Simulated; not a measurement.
Rock-salt CaO: band gap by level of theory

No measured value is used here.

```tsv
level (code)	value (eV)	cell (Å³/atom)
LDA	3.49 (indirect)	13.92
PBE	3.66 (indirect)	13.92
PBEsol-D3(BJ)	3.53 (indirect)	13.16
r²SCAN	4.20 (indirect)	13.92
B3LYP (VWN-RPA form)	5.67 (indirect)	13.92
HSE06	5.31 (indirect)	13.92
r²SCANh	5.08 (indirect)	13.73
Hartree–Fock	13.97 (indirect)	13.92
G0W0@PBE	6.12 (indirect)	13.92
G0W0@PBEsol	6.20 (indirect)	13.97
G0W0@PBEsol+SOC	6.18	13.97
```

Computed values are for a static lattice.  G0W0@PBEsol+SOC: spin–orbit coupling enters as the shift of the gap found with a semilocal functional. Values are at the measured cell; PBEsol-D3(BJ) at the level's own relaxed cell; r²SCANh at the level's own equilibrium cell. Cutoffs and k meshes differ between the levels. The program's density-functional and Hartree–Fock values are scalar-relativistic unless marked +SOC, with PAW data made under PBE.

The program is an electronic-structure code.
